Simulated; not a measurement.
Born–Oppenheimer molecular dynamics of BFH3N (6 atoms, charge 0, multiplicity 1). It starts at the highest image of a converged band. Of that band: Neighbouring images differ by up to 4.2 eV, so the band resolves the path poorly. A vibrational analysis at the climbing image gives one clearly imaginary mode, 1998i cm⁻¹: a first-order saddle point.

All numbers below come from RHF/cc-pVDZ.

```json
{
  "ensemble": "NVE (velocity Verlet)",
  "time step": "0.5 fs",
  "steps asked": "200",
  "starting velocities drawn for": "300 K",
  "seed": "4164"
}
```

Frames 2.5 fs apart, positions in Å, forces in eV/Å.

Velocities at 65 fs (Å/ps):

```
B -30.06 -4.83 -15.28
N 11.01 8.85 25.06
H 1.13 8.46 31.62
H 25.01 14.81 21.99
H -39.25 13.39 -20.49
F 9.68 -5.72 -11.54
```

```xyz
6
Properties=species:S:1:pos:R:3:forces:R:3 time_fs=65 energy_less_start_eV=-1.589 T=3372
B -0.570 -0.870 -1.498 0.16 -0.58 -1.48
N 1.178 0.573 2.210 1.41 -0.01 -1.55
H 0.340 1.015 1.855 -0.03 -0.71 1.04
H 1.551 -0.010 1.461 -0.26 0.44 0.46
H 1.195 0.011 3.040 -1.10 0.28 0.07
F -0.704 -0.419 -0.347 -0.18 0.58 1.45
6
Properties=species:S:1:pos:R:3:forces:R:3 time_fs=67.5 energy_less_start_eV=-1.711 T=3608
B -0.645 -0.884 -1.541 0.02 -0.41 -1.06
N 1.208 0.597 2.267 0.83 1.68 -1.90
H 0.346 1.015 1.958 0.06 -0.35 0.06
H 1.604 0.040 1.529 -0.23 0.09 -0.04
H 1.067 0.025 3.027 -0.65 -1.42 1.90
F -0.680 -0.432 -0.374 -0.03 0.41 1.05
6
Properties=species:S:1:pos:R:3:forces:R:3 time_fs=70 energy_less_start_eV=-1.648 T=3487
B -0.719 -0.900 -1.588 0.00 0.06 0.15
N 1.241 0.626 2.319 -1.00 -0.66 3.37
H 0.354 0.997 2.064 -0.27 0.42 -1.04
H 1.645 0.093 1.592 -0.07 -0.64 -0.73
H 0.912 -0.020 3.094 1.34 0.88 -1.60
F -0.656 -0.444 -0.397 0.00 -0.06 -0.15
6
Properties=species:S:1:pos:R:3:forces:R:3 time_fs=72.5 energy_less_start_eV=-1.515 T=3231
B -0.794 -0.915 -1.635 0.18 0.52 1.39
N 1.270 0.654 2.382 -2.14 -1.38 2.19
H 0.353 1.000 2.114 0.70 0.51 -1.09
H 1.676 0.116 1.622 -0.61 0.04 0.28
H 0.828 -0.026 3.086 2.05 0.83 -1.38
F -0.632 -0.457 -0.421 -0.18 -0.52 -1.38
6
Properties=species:S:1:pos:R:3:forces:R:3 time_fs=75 energy_less_start_eV=-1.544 T=3285
B -0.867 -0.928 -1.675 0.46 0.82 2.19
N 1.291 0.676 2.454 -0.89 0.78 -1.84
H 0.391 1.033 2.102 1.12 0.52 -0.44
H 1.675 0.140 1.665 -0.33 0.50 0.63
H 0.854 0.004 3.010 0.10 -1.81 1.63
F -0.609 -0.471 -0.449 -0.45 -0.81 -2.17
6
Properties=species:S:1:pos:R:3:forces:R:3 time_fs=77.5 energy_less_start_eV=-1.591 T=3373
B -0.938 -0.936 -1.702 0.71 0.91 2.47
N 1.308 0.701 2.521 -0.73 0.28 -1.07
H 0.488 1.097 2.064 0.16 0.42 0.42
H 1.661 0.188 1.737 0.92 -0.09 -0.49
H 0.894 -0.054 3.012 -0.37 -0.62 1.12
F -0.588 -0.487 -0.484 -0.70 -0.90 -2.45
6
Properties=species:S:1:pos:R:3:forces:R:3 time_fs=80 energy_less_start_eV=-1.441 T=3088
B -1.005 -0.939 -1.716 0.84 0.83 2.28
N 1.321 0.726 2.582 -0.64 -2.58 0.14
H 0.595 1.186 2.049 -0.78 0.10 0.91
H 1.695 0.233 1.789 1.15 -0.10 -0.19
H 0.916 -0.142 3.076 0.26 2.56 -0.88
F -0.568 -0.507 -0.527 -0.82 -0.82 -2.26
6
Properties=species:S:1:pos:R:3:forces:R:3 time_fs=82.5 energy_less_start_eV=-1.548 T=3293
B -1.068 -0.938 -1.718 0.73 0.58 1.62
N 1.332 0.742 2.643 0.91 -1.37 -1.92
H 0.662 1.279 2.089 -0.54 -0.53 1.18
H 1.792 0.277 1.834 0.22 0.58 1.08
H 0.946 -0.097 3.099 -0.60 1.32 -0.34
F -0.551 -0.528 -0.577 -0.72 -0.57 -1.61
6
Properties=species:S:1:pos:R:3:forces:R:3 time_fs=85 energy_less_start_eV=-1.644 T=3481
B -1.126 -0.933 -1.710 0.31 0.20 0.56
N 1.347 0.753 2.695 2.54 2.48 -2.70
H 0.697 1.344 2.194 -0.32 -0.41 0.56
H 1.905 0.349 1.935 -0.18 0.30 0.70
H 0.934 0.007 3.111 -2.05 -2.38 1.43
F -0.536 -0.552 -0.631 -0.30 -0.19 -0.55
6
Properties=species:S:1:pos:R:3:forces:R:3 time_fs=87.5 energy_less_start_eV=-1.718 T=3620
B -1.183 -0.927 -1.700 -0.38 -0.20 -0.58
N 1.371 0.771 2.739 -0.91 -0.35 2.06
H 0.711 1.389 2.329 -0.25 0.33 -0.54
H 2.013 0.437 2.071 0.31 -0.57 -0.77
H 0.829 0.016 3.182 0.85 0.58 -0.76
F -0.522 -0.577 -0.688 0.38 0.21 0.59
6
Properties=species:S:1:pos:R:3:forces:R:3 time_fs=90 energy_less_start_eV=-1.493 T=3190
B -1.242 -0.923 -1.692 -0.92 -0.40 -1.19
N 1.392 0.789 2.790 -2.18 -0.92 2.31
H 0.715 1.447 2.438 0.74 0.06 -0.71
H 2.129 0.497 2.174 -0.77 -0.26 -0.24
H 0.764 0.042 3.218 2.20 1.12 -1.36
F -0.507 -0.600 -0.742 0.92 0.41 1.19
6
Properties=species:S:1:pos:R:3:forces:R:3 time_fs=92.5 energy_less_start_eV=-1.523 T=3244
B -1.306 -0.920 -1.691 -0.79 -0.29 -0.87
N 1.405 0.805 2.849 0.80 2.13 -0.11
H 0.760 1.510 2.506 1.09 -0.15 -0.55
H 2.202 0.541 2.261 -1.54 0.10 0.32
H 0.811 0.116 3.185 -0.35 -2.08 0.34
F -0.489 -0.623 -0.794 0.79 0.29 0.87
```

Of the whole run (100 fs, mean temperature of the second half 3337 K): The conserved energy stayed within 0.48 meV per atom of its start (net change -0.11 meV per atom), so the integration is sound. The kinetic energy rose, since the run started high on the potential surface and went downhill. It ends in pieces (BF + H3N), so much of that is their flight and rotation, not heat. A run of 0.1 ps of so small a system gives no equilibrium averages. The orbitals stay closed-shell, which can raise the energy where a bond breaks towards radicals; this wasn't checked here.

Run time: 84 s on 1 thread of Arm Neoverse V1, with other jobs on the host, peak memory 0.086 GiB.
